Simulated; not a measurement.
Chalcopyrite ZnSnAs2, treated with B3LYP (VWN-RPA form) (plane waves, PAW).

The input as run:

Input:
```yaml
crystal:
  lattice:
    - [-2.925, 2.925, 5.85]
    - [2.925, -2.925, 5.85]
    - [2.925, 2.925, -5.85]
  atoms:
    - { symbol: Zn, position: [0.0, 0.0, 0.0] }
    - { symbol: Zn, position: [0.75, 0.25, 0.5] }
    - { symbol: Sn, position: [0.5, 0.5, 0.0] }
    - { symbol: Sn, position: [0.25, 0.75, 0.5] }
    - { symbol: As, position: [0.875, 0.90060913, 0.52560913] }
    - { symbol: As, position: [0.09939087, 0.625, -0.02560913] }
    - { symbol: As, position: [0.375, 0.34939087, 0.47439087] }
    - { symbol: As, position: [0.65060913, 0.125, 1.02560913] }
basis:
  ecutwfc: 460
  ecutrho_ratio: 4
  xc_grid: 2
kpoints:
  mp_grid: { grid: [6, 6, 6] }
hamiltonian:
  xc: b3lyp
  dispersion: none
  pseudopotentials: { kind: paw }
scf:
  occupations: { method: fermi_dirac, width: 0.01 }
  convergence: { dr2_threshold: 0.0000000008 }
output:
  forces: true
  stress: true
  eigenvalues: true
```

The run printed, among other lines:

```
WARN output.stress: scf.exx.energy_threshold = 1e-6 eV is looser than the 8e-8 eV advised for a stress under a hybrid functional (1e-8 eV for each atom of the …
Crystal: 8 atoms, lattice volume = 200.202 Å³
Basis set: ecut = 460 eV, 4493 PW (Γ), exchange–correlation on 108×108×108 points (8 copies of the dense FFT grid, shifted against one another)
Bands: 68, of which v1, the nominal top of the filled ones, is band 56 counted from 1 (55 counted from 0)
Symmetry: 8 space group operations
Space group: I-42d (ITA 122), of the structure as read, at distance tolerance 5.8e-5 Å
k-points: 30 of 216 (time reversal used)
Functional: x = 0.1 slater + 0.9 b88, c = 0.19 vwn_rpa + 0.81 lyp, warm-up for x = 0.08 slater + 0.72 b88 + 0.2 exact, c = 0.19 vwn_rpa + 0.81 lyp
SCF iter   1: F=—  HF=-38183.447595 eV  |F-HF|=—  |Δ(HF+E_count)|=         —  Δρ=5.34e-3  dr2=5.99e-2
SCF iter   2: F=—  HF=-38183.435714 eV  |F-HF|=—  |Δ(HF+E_count)|=   1.19e-2  Δρ=3.03e-3  dr2=2.38e-2
  ...
SCF 1 converged in 11 iterations: F = -38183.427504 eV  dr2 = 7.22e-10
Crystal: 8 atoms, lattice volume = 200.202 Å³
Initial density: handed on by an earlier stage of this run
Functional: x = 0.08 slater + 0.72 b88 + 0.2 exact, c = 0.19 vwn_rpa + 0.81 lyp
SCF 2 converged in 9 iterations: F = -38196.183272 eV  dr2 = 2.71e-10
Crystal: 8 atoms, lattice volume = 200.202 Å³
Crystal: 8 atoms, lattice volume = 200.202 Å³
SCF iter  10: F=—  HF=-38196.216985 eV  |F-HF|=—  |Δ(HF+E_count)|=   1.90e-8  Δρ=4.52e-7  dr2=4.31e-10
SCF iter  11: F=-38196.216985 eV  HF=-38196.216985 eV  |F-HF|=1.46e-10  |Δ(HF+E_count)|=  4.51e-10  Δρ=2.68e-7  dr2=1.22e-10
SCF 4 converged in 11 iterations: F = -38196.216985 eV  dr2 = 1.22e-10
Free energy (F): -38196.216985 eV
Internal energy: -38196.216985 eV  (E = F + TS)
E sigma→0 (E₀):  -38196.216985 eV
Fermi energy:    8.296276 eV
--- Stress (GPa, compression-positive) ---
        3.909242      -0.000000       0.000000
       -0.000000       3.909242      -0.000000
        0.000000      -0.000000       4.241038
  P = ⅓ Tr σ = 4.0198 GPa (40.198 kbar)
```

The PAW data were made under PBE.

Note: cell and atoms aren't relaxed at this level (pressure 4.0 GPa).
